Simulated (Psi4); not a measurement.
**S2F2 (Difluorodisulfane): HF/cc-pVDZ-F12 (sweep point 1)**

What is the vertical ionisation energy of S2F2 (Difluorodisulfane) at HF/cc-pVDZ-F12 (sweep point 1)? 

The calculation is run with Psi4 1.11.

### Step 1. The structure to begin with

S2F2: 4 atoms, total charge 0, spin state singlet. As SMILES, `FSSF`. The shape is that of a PBE0-D4/def2-TZVP optimisation.

Bond lengths: F1–S2 1.631 Å, S2–S3 1.890 Å, S3–F4 1.631 Å. Angles: F1–S2–S3 108.6°, S2–S3–F4 108.6°.

### Step 2. The energy at HF/cc-pVDZ-F12 (sweep point 1)

Contents of f2s2.dat:

```
memory 1.6 GB

molecule {
  0 1
  F     -1.783750    -0.199930    -0.621590
  S     -0.467670     0.764150    -0.632370
  S      1.044990    -0.276390    -0.184720
  F      1.206410    -0.287820     1.438680
  symmetry c1
}

set globals {
  reference rhf
  puream    true
  scf_type  pk
}

energy_value, wavefunction = energy("hf/cc-pVDZ-F12", return_wfn=True)
print_variables()
```

On the command line:

```sh
psi4 -i f2s2.dat -o f2s2.out -n 1
```

f2s2.out:

```text
[...]
  Running in c1 symmetry.
[...]
  Nuclear repulsion =  230.128319113788450
[...]
  Multiplicity = 1
[...]
  Nalpha       = 25
  Nbeta        = 25
[...]
    Number of basis functions: 138
[...]
   @RHF iter   1:  -993.89977930170971   -2.66036e-01   3.34637e-03 ADIIS/DIIS
[...]
   @RHF iter   8:  -993.98956669146503   -5.12407e-07   7.01181e-07 DIIS
[...]
    Orbital Energies [Eh]
    ---------------------
    Doubly Occupied:
       1A    -92.089705     2A    -92.089701     3A    -26.328809
       4A    -26.328808     5A     -9.084092     6A     -9.083680
       7A     -6.765642     8A     -6.764973     9A     -6.763275
      10A     -6.762869    11A     -6.760928    12A     -6.760922
      13A     -1.628954    14A     -1.625066    15A     -1.128056
      16A     -0.902649    17A     -0.751753    18A     -0.713381
      19A     -0.713053    20A     -0.694074    21A     -0.693398
      22A     -0.629899    23A     -0.512197    24A     -0.440026
      25A     -0.428263
[...]
  @RHF Final Energy:  -993.98956669146503
   => Energetics <=
    Nuclear Repulsion Energy =            230.1283191137884501
    One-Electron Energy =               -1835.3471957207075320
    Two-Electron Energy =                 611.2293099154541096
    Total Energy =                       -993.9895666914650292
[...]
 Multipole Moments:
 ------------------------------------------------------------------------------------
     Multipole            Electronic (a.u.)      Nuclear  (a.u.)        Total (a.u.)
 ------------------------------------------------------------------------------------
 L = 1.  Multiply by 2.5417464519 to convert [e a0] to [Debye]
 Dipole X            :         -0.3456850            0.6946095            0.3489244
 Dipole Y            :         -0.2920598            0.5868381            0.2947783
 Dipole Z            :          0.4892675           -0.9830746           -0.4938071
 Magnitude           :                                                    0.6726722
[...]
```

Run time: 25 s. Hardware: 1 thread of Intel Xeon at 2.70GHz, shared host; peak memory 1.1 GiB.

### Step 3. The doublet cation, same level

Contents of calc.dat:

```
memory 1.6 GB

molecule system {
  1 2
  F     -1.783750    -0.199930    -0.621590
  S     -0.467670     0.764150    -0.632370
  S      1.044990    -0.276390    -0.184720
  F      1.206410    -0.287820     1.438680
  symmetry c1
}

set {
  basis     cc-pVDZ-F12
  reference uhf
  puream    true
  scf_type  pk
  maxiter   100
}

energy_value = energy("hf")
```

On the command line:

```sh
psi4 -i calc.dat -o calc.out -n 1
```

calc.out:

```text
[...]
  Running in c1 symmetry.
[...]
  Nuclear repulsion =  230.128319113788450
[...]
  Multiplicity = 2
[...]
  Nalpha       = 25
  Nbeta        = 24
[...]
    Number of basis functions: 138
[...]
   @UHF iter   1:  -993.44940956184530    1.84334e-01   3.83188e-03 ADIIS/DIIS
[...]
   @UHF iter  12:  -993.60406812828228   -2.44195e-07   9.48694e-07 DIIS
[...]
   @S^2 Observed:                8.386228277E-01
[...]
    Orbital Energies [Eh]
    ---------------------
    Alpha Occupied:
       1A    -92.403862     2A    -92.403856     3A    -26.595048
       4A    -26.595028     5A     -9.394243     6A     -9.393825
       7A     -7.081898     8A     -7.081694     9A     -7.071770
      10A     -7.070922    11A     -7.069645    12A     -7.069627
      13A     -1.888236    14A     -1.883463    15A     -1.429586
      16A     -1.188662    17A     -1.017762    18A     -0.974986
      19A     -0.974645    20A     -0.949701    21A     -0.945462
      22A     -0.904416    23A     -0.788260    24A     -0.750833
      25A     -0.731811
    Alpha Virtual:
[...]
  @UHF Final Energy:  -993.60406812828228
   => Energetics <=
    Nuclear Repulsion Energy =            230.1283191137884501
    One-Electron Energy =               -1821.3330802955542822
    Two-Electron Energy =                 597.6006930534836101
    Total Energy =                       -993.6040681282822788
  UHF NO Occupations:
  HONO-2 :   23  A 1.9980794
  HONO-1 :   24  A 1.9617418
[...]
 Multipole Moments:
 ------------------------------------------------------------------------------------
     Multipole            Electronic (a.u.)      Nuclear  (a.u.)        Total (a.u.)
 ------------------------------------------------------------------------------------
 L = 1.  Multiply by 2.5417464519 to convert [e a0] to [Debye]
 Dipole X            :         -0.1909831            0.6946095            0.5036264
 Dipole Y            :         -0.1613580            0.5868381            0.4254801
 Dipole Z            :          0.2703351           -0.9830746           -0.7127395
 Magnitude           :                                                    0.9709122
[...]
```

It took 25 s on 1 thread of Intel Xeon at 2.70GHz, shared host; peak memory 1.1 GiB.

### Step 4. Outcome

At HF/cc-pVDZ-F12 (sweep point 1):

```
                                          quantity          value
                        singlet S2F2: total energy  -993.98957 Eh
                       singlet S2F2: dipole moment         1.71 D
                         singlet S2F2: HOMO energy      -11.65 eV
                         singlet S2F2: LUMO energy        1.53 eV
                       singlet S2F2: HOMO–LUMO gap       13.18 eV
                      doublet cation: total energy  -993.60407 Eh
doublet cation: HOMO energy (highest over α and β)      -18.16 eV
 doublet cation: LUMO energy (lowest over α and β)       -9.38 eV
                              doublet cation: ⟨S²⟩          0.839
vertical ionisation energy (to the doublet cation)      10.490 eV
```

**Reading.** Removing an electron at fixed nuclei costs 10.49 eV (242 kcal/mol). The negative HOMO energy of the first species, 11.65 eV, lies 1.16 eV above that difference.
